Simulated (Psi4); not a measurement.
# C3H6O3 (1,3,5-trioxane) at DSD-PBEP86/def2-SVP (density fitting for correlation)

Aim: the vertical ionisation energy of C3H6O3 (1,3,5-trioxane) at DSD-PBEP86/def2-SVP (density fitting for correlation), from 2 runs. 

Program for the calculation: Psi4 1.11.

1 further run of the same task is left out (set aside as unsound or not needed).

**1. Starting point**

C3H6O3 has 12 atoms, charge 0, and is taken as a singlet. SMILES: `C1OCOCO1`. The shape is that of a PBE0-D4/def2-TZVP optimisation. This is one conformer, not always the lowest.

Bond lengths: C1–O2 1.399 Å, O2–C3 1.399 Å, C3–O4 1.399 Å, O4–C5 1.399 Å, C1–O6 1.399 Å, C5–O6 1.399 Å, C1–H7 1.088 Å, C1–H8 1.105 Å, C3–H9 1.105 Å, C3–H10 1.088 Å, C5–H11 1.105 Å, C5–H12 1.088 Å. Some angles: C1–O2–C3 109.5°, O2–C1–O6 111.5°, O2–C3–O4 111.5°, C3–O4–C5 109.5°, O4–C5–O6 111.5°, C1–O6–C5 109.5°, O2–C1–H7 107.9°, O2–C1–H8 109.5°, O6–C1–H7 107.9°, O6–C1–H8 109.5°.

**2. The energy at DSD-PBEP86/def2-SVP (density fitting for correlation)**

Input file c3h6o3.xyz:

```xyz
12
C3H6O3
C      1.263760     0.018460     0.381760
O      0.396100     0.903550     1.029790
C     -0.789660     1.015690     0.296620
O     -1.402230    -0.229290     0.120720
C     -0.513520    -1.101480    -0.516230
O      0.675840    -1.238480     0.206870
H      2.142230    -0.108680     1.011220
H      1.545650     0.433620    -0.602970
H     -0.571510     1.461810    -0.690750
H     -1.472820     1.646940     0.861330
H     -0.287280    -0.722120    -1.529350
H     -0.986560    -2.080020    -0.568990
```

Input file c3h6o3_ase.py:

```python
import numpy as np
from ase.calculators.psi4 import Psi4
from ase.io import read

atoms = read('c3h6o3.xyz')
calc = Psi4(atoms=atoms, method='dsd-pbep86', basis='def2-SVP', memory='2200MB', num_threads=1, charge=0, multiplicity=1, label='c3h6o3', reference='rks')
calc.psi4.set_options({'puream': True, 'e_convergence': 1e-09, 'd_convergence': 1e-08, 'scf_type': 'pk', 'dft_radial_points': 99, 'dft_spherical_points': 590, 'num_frozen_docc': 6})
atoms.calc = calc

print(f'energy: {atoms.get_potential_energy():.6f} eV')
```

On the command line:

```console
$ python c3h6o3_ase.py
```

c3h6o3.dat:

```text
[...]
  Running in c1 symmetry.
[...]
  Nuclear repulsion =  272.324953065605996
[...]
  Multiplicity = 1
[...]
  Nalpha       = 24
  Nbeta        = 24
[...]
    Number of basis functions: 114
[...]
   @RKS iter   1:  -342.04660839438696   -2.59565e-01   3.99773e-03 DIIS/ADIIS
[...]
   @RKS iter  10:  -342.13934270802719   -4.60432e-12   5.86573e-09 DIIS
[...]
    Orbital Energies [Eh]
    ---------------------
    Doubly Occupied:
       1A    -20.077348     2A    -20.077346     3A    -20.077243
       4A    -10.973577     5A    -10.973575     6A    -10.973571
       7A     -1.355581     8A     -1.247602     9A     -1.247596
      10A     -0.882613    11A     -0.882595    12A     -0.759272
      13A     -0.681779    14A     -0.661932    15A     -0.620413
      16A     -0.620397    17A     -0.587868    18A     -0.554955
      19A     -0.554949    20A     -0.450219    21A     -0.450173
      22A     -0.418462    23A     -0.418444    24A     -0.393414
[...]
  @RKS Final Energy:  -342.13934270802719
   => Energetics <=
    Nuclear Repulsion Energy =            272.3249530656059960
    One-Electron Energy =               -1008.0169214292403694
    Two-Electron Energy =                 406.1850722732318104
    DFT Exchange-Correlation Energy =     -12.6324466176246322
    Empirical Dispersion Energy =           0.0000000000000000
    VV10 Nonlocal Energy =                  0.0000000000000000
    Total Energy =                       -342.1393427080271863
[...]
 Multipole Moments:
 ------------------------------------------------------------------------------------
     Multipole            Electronic (a.u.)      Nuclear  (a.u.)        Total (a.u.)
 ------------------------------------------------------------------------------------
 L = 1.  Multiply by 2.5417464519 to convert [e a0] to [Debye]
 Dipole X            :         -0.4822162            0.6821997            0.1999835
 Dipole Y            :         -0.8237286            1.1653566            0.3416279
 Dipole Z            :          1.9821727           -2.8038313           -0.8216587
 Magnitude           :                                                    0.9120450
[...]
```

The script printed:

```text
energy: -9323.690711 eV
```

Run time: 42 s. Hardware: 1 thread of Intel Xeon Platinum 8259CL at 2.50GHz (Skylake/Cascade Lake), shared host; peak memory 0.84 GiB.

**3. The doublet cation at the same level**

Input file input.dat:

```
memory 2200 mb

molecule geom {
  1 2
  C
  O 1 r2
  C 2 r3 1 a3
  O 3 r4 2 a4 1 d4
  C 4 r5 3 a5 2 d5
  O 1 r6 2 a6 3 d6
  H 1 r7 6 a7 5 d7
  H 1 r8 7 a8 6 d8
  H 3 r9 2 a9 1 d9
  H 3 r10 9 a10 2 d10
  H 5 r11 6 a11 1 d11
  H 5 r12 11 a12 6 d12

  r2 = 1.398628
  r3 = 1.398621
  a3 = 109.49993
  r4 = 1.398627
  a4 = 111.46168
  d4 = 57.45032
  r5 = 1.398652
  a5 = 109.51588
  d5 = -57.43143
  r6 = 1.398619
  a6 = 111.46203
  d6 = -57.44987
  r7 = 1.088161
  a7 = 107.8595
  d7 = 175.6566
  r8 = 1.105221
  a8 = 110.69442
  d8 = -119.7449
  r9 = 1.10522
  a9 = 109.47134
  d9 = -63.81253
  r10 = 1.088155
  a10 = 110.69434
  d10 = 118.77281
  r11 = 1.10522
  a11 = 109.47936
  d11 = 63.87332
  r12 = 1.088159
  a12 = 110.68365
  d12 = -118.76498
  symmetry c1
}

set basis def2-SVP
set reference uks
set puream true
set e_convergence 1e-09
set d_convergence 1e-08
set scf_type pk
set dft_radial_points 99
set dft_spherical_points 590
set num_frozen_docc 6
set maxiter 100

E = energy("dsd-pbep86")
```

On the command line:

```console
$ psi4 -n 1 input.dat output.dat
```

output.dat:

```text
[...]
  Running in c1 symmetry.
[...]
  Nuclear repulsion =  272.324957112783579
[...]
  Multiplicity = 2
[...]
  Nalpha       = 24
  Nbeta        = 23
[...]
    Number of basis functions: 114
[...]
   @UKS iter   1:  -341.65837628554749    1.28667e-01   3.33583e-03 ADIIS/DIIS
[...]
   @UKS iter  18:  -341.73471941283350   -2.95586e-12   4.46181e-09 DIIS
[...]
   @S^2 Observed:                7.659016720E-01
[...]
    Orbital Energies [Eh]
    ---------------------
    Alpha Occupied:
       1A    -20.366968     2A    -20.366862     3A    -20.366776
       4A    -11.213519     5A    -11.213517     6A    -11.213493
       7A     -1.630431     8A     -1.525381     9A     -1.525309
      10A     -1.135046    11A     -1.135037    12A     -1.020725
      13A     -0.927611    14A     -0.925048    15A     -0.885727
      16A     -0.885697    17A     -0.845072    18A     -0.806395
      19A     -0.806366    20A     -0.714102    21A     -0.714045
      22A     -0.692533    23A     -0.692489    24A     -0.672085
    Alpha Virtual:
      25A     -0.063828    26A     -0.018299    27A     -0.015167
[...]
  @UKS Final Energy:  -341.73471941283350
   => Energetics <=
    Nuclear Repulsion Energy =            272.3249571127835793
    One-Electron Energy =                -995.8003810493145238
    Two-Electron Energy =                 394.2530072425496996
    DFT Exchange-Correlation Energy =     -12.5123027188523235
    Empirical Dispersion Energy =           0.0000000000000000
    VV10 Nonlocal Energy =                  0.0000000000000000
    Total Energy =                       -341.7347194128334991
[...]
 Multipole Moments:
 ------------------------------------------------------------------------------------
     Multipole            Electronic (a.u.)      Nuclear  (a.u.)        Total (a.u.)
 ------------------------------------------------------------------------------------
 L = 1.  Multiply by 2.5417464519 to convert [e a0] to [Debye]
 Dipole X            :          1.4759608           -2.6025080           -1.1265472
 Dipole Y            :          0.7908928           -1.3935364           -0.6026436
 Dipole Z            :          0.5589776           -0.9848506           -0.4258730
 Magnitude           :                                                    1.3467204
[...]
```

Run time: 98 s. Hardware: 1 thread of Intel Xeon Platinum 8259CL at 2.50GHz (Skylake/Cascade Lake), shared host; peak memory 0.84 GiB.

**4. Summary of results**

Level: DSD-PBEP86/def2-SVP (density fitting for correlation), 6 core orbitals frozen.

| quantity | value |
| --- | --- |
| singlet C3H6O3: total energy | -342.63932 Eh |
| singlet C3H6O3: HOMO energy (SCF part's orbitals) | -10.71 eV |
| singlet C3H6O3: LUMO energy (SCF part's orbitals) | 3.75 eV |
| singlet C3H6O3: HOMO–LUMO gap (SCF part's orbitals) | 14.46 eV |
| doublet cation: total energy | -342.25257 Eh |
| doublet cation: HOMO energy (SCF part's orbitals) (highest over α and β) | -16.76 eV |
| doublet cation: LUMO energy (SCF part's orbitals) (lowest over α and β) | -11.32 eV |
| doublet cation: ⟨S²⟩ | 0.766 |
| vertical ionisation energy (to the doublet cation) | 10.524 eV |

**Reading.** The vertical ionisation energy comes to 10.52 eV (1015 kJ/mol). −ε(HOMO) before ionisation, 10.71 eV, is 0.18 eV above this ionisation energy.
